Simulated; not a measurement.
## GeP⁺, triplet: the ladder up to UCCSDT(Q)

Geometry: that of the GeP, quartet, kept fixed.

```xyz
2

Ge    0.0000    0.0000    0.0000
P     0.0000    0.0000    2.4277
```

Basis cc-pVTZ. Correlated methods freeze the noble-gas cores and the filled d shells of p-block atoms, which leaves 8 electrons in 58 orbitals. Prefix R: restricted or restricted open-shell reference; prefix U: unrestricted. Active spaces: valence = (8e, 8o) chosen from the atoms' valence shells. No spin–orbit coupling is included, and no scalar relativity.

Full CI isn't at hand for all of this; UCCSDT(Q) serves as the reference, and is uncertain by the last step of the cluster series or more. The frozen core follows each run's orbitals, which can shift R against U totals by a few meV for light atoms and by up to 0.1 eV past Ca.

The UHF ⟨S²⟩ is 2.021, the T1 diagnostic (RCCSD) is 0.0328 and the largest doubles amplitude (RCCSD) is 0.077. The T1 diagnostic (UCCSD) is 0.0340.

| level | E − E(UCCSDT(Q)) (kJ/mol) | wall time |
| --- | --- | --- |
| UHF | 527.2 | – |
| UMP2 | 120.8 | – |
| UCCSD | 32.6 | – |
| UCCSD(T) | 7.0 | 51 s |
| UCCSDT | 1.9 | – |

Run but not shown, since their state, orbitals or frozen core can't be matched to the reference's or they repeat it: RHF, RMP2, CISD, RCCSD, RCCSD(T), BCCD(T), RCCSDT, RCCSDT(Q), CASSCF (valence space), NEVPT2 (valence space), MRCISD (valence space), MRCISD+Q (valence space).

Times hold each run's SCF and search for its determinant on a shared host, so for small cases they say little of a method's own cost; they ran on 1 thread of AMD EPYC 7R43.

Natural occupations of CASSCF (valence space) about the gap: 1.987 1.964 1.918 0.992 0.992 0.053 0.047 0.047; effectively unpaired electrons, Σ n²(2−n)², 2.06.
